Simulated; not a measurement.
Species: C2H2O2, SMILES `C(=O)C=O` (O–C–C–O torsion 180°) with one electron removed (charge 1, multiplicity 2), formula C₂H₂O₂.

**Question.** How many basis functions does frozen-core CCSD(T)/cc-pVTZ // B3LYP-D3(BJ)/def2-TZVP use, how many core orbitals are frozen, and how many electrons are correlated?

**Answer.** 148 basis functions and 4 frozen orbitals, which leaves 21 correlated electrons. Core time is of the order of minutes.
